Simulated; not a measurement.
# SF− (triplet): energies up the ladder, part 2 of 2

Aim: energies up the ladder, for SF− (triplet), with the cost of each level. Charge -1. Spin multiplicity 3.

Gaussian bases. The steps go on from the part before.

## 8. Single point, wB97M-V/def2-TZVPPD

Input file input.yaml:

```yaml
crystal:
  periodic: [false, false, false]
  atoms:
    - { symbol: F, position_ang: [0.0, 0.0, -0.26658504] }
    - { symbol: S, position_ang: [0.0, 0.0, 1.89278504] }
magnetization:
  spin_polarized: true
  initial_magnetization: 2
total_charge: -1
basis:
  gaussian: { orbitals: def2-TZVPPD.json }
hamiltonian:
  xc: { name: wB97M-V }
```

The run is started by

```bash
> dft run input.yaml --threads 2 --pin off --max-ram 5120MiB --backend cpu --events-out ev --progress --plain --runs-dir out
```

The program printed, cut to the lines that bear on the results:

```text
Warning: RAYON_NUM_THREADS=2 ignored (pool sized by the plan → 2); use --threads N
[...]
Functional definition: wB97M-V
[...]
  gx(w, u) = 1 - cx + cx01*u + cx10*w
  gss(w, u) = css00 + css04*u^4 + css10*w + css20*w^2 + css43*w^4*u^3
  gos(w, u) = cos00 + cos10*w + (cos20 + cos21*u)*w^2 + (cos60 + cos61*u)*w^6
[...]
      + integral(e_c_pw_mod_opposite_spin*gos(b97_w_opposite, b97_u_opposite)) + vv10(b, c)
515 factors; their error is unknown
112 factors; integrals over basis functions are off by at most 1.3e-4 eV
[...]
mean field -13551.41714263 eV, -498.0053945112 hartree, gradient 7.6e-5 eV, S^2 2.006331; 0 other end points of the search recorded, 0 dependent functions left out
reference -13551.41718445 eV, -498.0053960482 hartree; 14, 12 occupied and 77, 79 virtual orbitals, 515 factors
Total energy: -13551.41718445 eV, -498.0053960482 hartree
```

Wall time 8 s (2 threads of Intel Xeon at 2.50GHz (Skylake/Cascade Lake), shared host); peak memory 0.21 GiB.

## 9. Single point, B2PLYP/def2-TZVPPD

Changes to input.yaml since step 8:

```diff
@@ -12,2 +12,2 @@
 hamiltonian:
-  xc: { name: wB97M-V }
+  xc: { name: B2PLYP }
```

The run is started by

```bash
> dft run input.yaml --threads 2 --pin off --max-ram 5120MiB --backend cpu --events-out ev --progress --plain --runs-dir out
```

The program printed, cut to the lines that bear on the results:

```text
Warning: RAYON_NUM_THREADS=2 ignored (pool sized by the plan → 2); use --threads N
[...]
Functional definition: B2PLYP
[...]
554 factors; integrals over basis functions are off by at most 1.3e-3 eV
[...]
mean field -13544.17387795 eV, -497.7392094440 hartree, gradient 2.0e-6 eV, S^2 2.012342; 0 other end points of the search recorded, 0 dependent functions left out
6 core orbitals not correlated: weight in the atoms' cores, before any rotation towards them, 1.000 or more for the frozen orbitals, at most 0.000 for the correlated occupied ones
reference -13544.17399834 eV, -497.7392138680 hartree; 8, 6 occupied and 77, 79 virtual orbitals, 554 factors
second order -13.97134943 eV of doubles, -0.00000000 eV of singles
Total energy: -13547.94626268 eV, -497.8778420258 hartree
```

Wall time 5.5 s (2 threads of Intel Xeon at 2.50GHz (Skylake/Cascade Lake), shared host); peak memory 0.14 GiB.

## 10. Single point, LDA/def2-TZVPPD

Changes to input.yaml since step 9:

```diff
@@ -12,2 +12,2 @@
 hamiltonian:
-  xc: { name: B2PLYP }
+  xc: lda
```

The run is started by

```bash
> dft run input.yaml --threads 2 --pin off --max-ram 5120MiB --backend cpu --events-out ev --progress --plain --runs-dir out
```

The program printed:

```text
Warning: RAYON_NUM_THREADS=2 ignored (pool sized by the plan → 2); use --threads N
[... 1 set-up line as earlier in the session ...]
Functional definition: SPW92
  exchange = slater_x
  correlation = pw_c
515 factors; their error is unknown
mean field evaluation 1: about -13464.2996 eV, gradient 8.7e1 eV
mean field evaluation 2: about -13348.8797 eV, gradient 1.8e2 eV
mean field evaluation 4: about -13488.4388 eV, gradient 4.0e1 eV
mean field evaluation 8: about -13498.0659 eV, gradient 3.9e0 eV
mean field evaluation 16: about -13498.1447 eV, gradient 4.4e-2 eV
mean field evaluation 32: about -13497.9773 eV, gradient 5.4e0 eV
mean field -13498.14472917 eV, -496.0476694259 hartree, gradient 6.9e-6 eV, S^2 2.003689; 1 other end points of the search recorded, 0 dependent functions left out
reference -13498.14476413 eV, -496.0476707106 hartree; 14, 12 occupied and 77, 79 virtual orbitals, 515 factors
Total energy: -13498.14476413 eV, -496.0476707106 hartree
```

It took 4 s on 2 threads of Intel Xeon at 2.50GHz (Skylake/Cascade Lake), shared host; peak memory 0.12 GiB.

## 11. Single point, PBE0-D4/def2-SVPD

Changes to input.yaml since step 10:

```diff
@@ -10,4 +10,5 @@
 basis:
-  gaussian: { orbitals: def2-TZVPPD.json }
+  gaussian: { orbitals: def2-SVPD }
 hamiltonian:
-  xc: lda
+  xc: pbe0
+  dispersion: d4
```

The run is started by

```bash
> dft run input.yaml --threads 2 --pin off --max-ram 5120MiB --backend cpu --events-out ev --progress --plain --runs-dir out
```

The program printed:

```text
Warning: RAYON_NUM_THREADS=2 ignored (pool sized by the plan → 2); use --threads N
[... 2 set-up lines as earlier in the session ...]
  parameter a = 0.25
[... 2 set-up lines as earlier in the session ...]
  exchange = (1 - a)*pbe_x(kappa = kappa, mu = beta*pi^2/3) + a*exact_x
[... 1 set-up line as earlier in the session ...]
466 factors; integrals over basis functions are off by at most 5.8e-4 eV
mean field evaluation 1: about -13523.4229 eV, gradient 5.8e1 eV
mean field evaluation 2: about -13503.7809 eV, gradient 9.5e1 eV
mean field evaluation 4: about -13539.4296 eV, gradient 6.4e0 eV
mean field evaluation 8: about -13539.6704 eV, gradient 5.6e-1 eV
mean field evaluation 16: about -13539.6743 eV, gradient 9.5e-5 eV
mean field -13539.67430338 eV, -497.5738531283 hartree, gradient 2.5e-5 eV, S^2 2.006533; 0 other end points of the search recorded, 0 dependent functions left out
reference -13539.67432760 eV, -497.5738540185 hartree; 14, 12 occupied and 36, 38 virtual orbitals, 466 factors
Total energy: -13539.68890179 eV, -497.5743896099 hartree
```

Wall time 2.6 s (2 threads of Intel Xeon at 2.50GHz (Skylake/Cascade Lake), shared host); peak memory 0.11 GiB.

## 12. Single point, PBE-D4/def2-SVPD

Changes to input.yaml since step 11:

```diff
@@ -12,3 +12,3 @@
 hamiltonian:
-  xc: pbe0
+  xc: pbe
   dispersion: d4
```

The run is started by

```bash
> dft run input.yaml --threads 2 --pin off --max-ram 5120MiB --backend cpu --events-out ev --progress --plain --runs-dir out
```

The program printed, cut to the lines that bear on the results:

```text
Warning: RAYON_NUM_THREADS=2 ignored (pool sized by the plan → 2); use --threads N
[... 6 set-up lines as earlier in the session ...]
455 factors; their error is unknown
mean field evaluation 1: about -13509.7020 eV, gradient 7.8e1 eV
mean field evaluation 2: about -13412.6410 eV, gradient 1.4e2 eV
mean field evaluation 4: about -13533.7274 eV, gradient 2.8e1 eV
mean field evaluation 8: about -13539.1466 eV, gradient 2.3e-1 eV
mean field evaluation 16: about -13539.1382 eV, gradient 3.1e-5 eV
mean field evaluation 32: about -13539.1378 eV, gradient 1.0e-1 eV
mean field -13539.13817795 eV, -497.5541508823 hartree, gradient 3.1e-5 eV, S^2 2.003980; 1 other end points of the search recorded, 0 dependent functions left out
reference -13539.13820941 eV, -497.5541520383 hartree; 14, 12 occupied and 36, 38 virtual orbitals, 455 factors
Total energy: -13539.15596627 eV, -497.5548045910 hartree
```

It took 2.7 s on 2 threads of Intel Xeon at 2.50GHz (Skylake/Cascade Lake), shared host; peak memory 0.099 GiB.

## 13. Single point, CCSD(T)/def2-TZVPPD

Changes to input.yaml since step 12:

```diff
@@ -10,5 +10,6 @@
 basis:
-  gaussian: { orbitals: def2-SVPD }
-hamiltonian:
-  xc: pbe
-  dispersion: d4
+  gaussian: { orbitals: def2-TZVPPD.json }
+correlation:
+  method: ccsd_t
+scf:
+  omitted_lower_state_checks: [cluster_reference]
```

The run is started by

```bash
> dft run input.yaml --threads 2 --pin off --max-ram 5120MiB --backend cpu --events-out ev --progress --plain --runs-dir out
```

The program printed, cut to the lines that bear on the results:

```text
Warning: RAYON_NUM_THREADS=2 ignored (pool sized by the plan → 2); use --threads N
[...]
Functional definition: HF
[...]
554 factors; integrals over basis functions are off by at most 1.3e-3 eV
[...]
mean field -13523.47355981 eV, -496.9784867835 hartree, gradient 1.9e-6 eV, S^2 2.022063; 8 other end points of the search recorded, 0 dependent functions left out
6 core orbitals not correlated: weight in the atoms' cores, before any rotation towards them, 1.000 or more for the frozen orbitals, at most 0.000 for the correlated occupied ones
reference -13523.47355981 eV, -496.9784867835 hartree; 8, 6 occupied and 77, 79 virtual orbitals, 554 factors
second order -11.34717442 eV of doubles, -0.00000000 eV of singles
cycle   1  -11.37349115 eV  change   -2.6e-2 eV  update   1.1e-1
[...]
cycle  14  -11.81057050 eV  change    1.2e-5 eV  update   1.2e-5
perturbative correction -0.47808179 eV, -0.0175691818 hartree
Total energy: -13535.76221210 eV, -497.4300864256 hartree
Checks for a lower state left out: cluster_reference
```

Wall time 24 s (2 threads of Intel Xeon at 2.50GHz (Skylake/Cascade Lake), shared host); peak memory 0.39 GiB.

## 14. Single point, CCSD(T)/def2-QZVPPD

Changes to input.yaml since step 13:

```diff
@@ -10,3 +10,3 @@
 basis:
-  gaussian: { orbitals: def2-TZVPPD.json }
+  gaussian: { orbitals: def2-QZVPPD.json }
 correlation:
```

The run is started by

```bash
> dft run input.yaml --threads 2 --pin off --max-ram 5120MiB --backend cpu --events-out ev --progress --plain --runs-dir out
```

The program printed, cut to the lines that bear on the results:

```text
Warning: RAYON_NUM_THREADS=2 ignored (pool sized by the plan → 2); use --threads N
[...]
[... 1 set-up line as earlier in the session ...]
[...]
866 factors; integrals over basis functions are off by at most 1.3e-3 eV
[...]
mean field -13523.86153424 eV, -496.9927445806 hartree, gradient 3.3e-6 eV, S^2 2.022736; 8 other end points of the search recorded, 0 dependent functions left out
6 core orbitals not correlated: weight in the atoms' cores, before any rotation towards them, 1.000 or more for the frozen orbitals, at most 0.000 for the correlated occupied ones
reference -13523.86153424 eV, -496.9927445806 hartree; 8, 6 occupied and 131, 133 virtual orbitals, 866 factors
second order -12.35746890 eV of doubles, -0.00000000 eV of singles
cycle   1  -12.27839315 eV  change    7.9e-2 eV  update   1.1e-1
[...]
cycle  16  -12.71138563 eV  change   -6.2e-6 eV  update   4.3e-6
perturbative correction -0.55181587 eV, -0.0202788591 hartree
Total energy: -13537.12473573 eV, -497.4801582455 hartree
Checks for a lower state left out: cluster_reference
```

It took 61 s on 2 threads of Intel Xeon at 2.50GHz (Skylake/Cascade Lake), shared host; peak memory 1.1 GiB.

## 15. Extrapolation to the basis-set limit

CCSD(T)/CBS estimate, frozen core: CCSD(T) correlation extrapolated, from def2-TZVPPD and def2-QZVPPD: mean field -13523.9150 eV, total -13537.9001 eV. The exponents are 7.88 (mean field) and 2.97 (correlation).

## 16. Geometries side by side

```tsv
level	F1–S2 (Å)	rotational constants (MHz)	highest frequency (cm⁻¹)	CPU time
PBE0-D4/def2-TZVPPD	2.1594	9094.8	309	19 s
```

Constants are for the commonest isotopes at the equilibrium geometry; times are CPU times of the relaxations.

## 17. Total energies

```tsv
level	energy (eV)	CPU time
PBE-D4/def2-TZVPPD	-13545.8275	5.2 s
r2SCAN-D4/def2-TZVPPD	-13550.9426	9.3 s
B3LYP-D4/def2-TZVPPD	-13553.4628	3.5 s
wB97M-V/def2-TZVPPD	-13551.4172	9.7 s
B2PLYP/def2-TZVPPD	-13547.9463	5.8 s
LDA/def2-TZVPPD	-13498.1448	3.3 s
PBE0-D4/def2-SVPD	-13539.6889	2.5 s
PBE-D4/def2-SVPD	-13539.1560	2.9 s
CCSD(T)/def2-TZVPPD	-13535.7622	24 s
CCSD(T)/def2-QZVPPD	-13537.1247	81 s
CCSD(T)/CBS	-13537.9001	-
```

## 18. What came out

The summary covers parts 1 to 2.

| quantity | value |
| --- | --- |
| F1–S2 at PBE0-D4/def2-TZVPPD | 2.159 Å |
| frequencies at PBE0-D4/def2-TZVPPD | 309 cm⁻¹ |
| energy at CCSD(T)/CBS | -13537.900 eV |

In words: No mode is imaginary, so the geometry is a minimum. These totals serve in differences with atoms or fragments at the same level; alone they don't rank the methods.
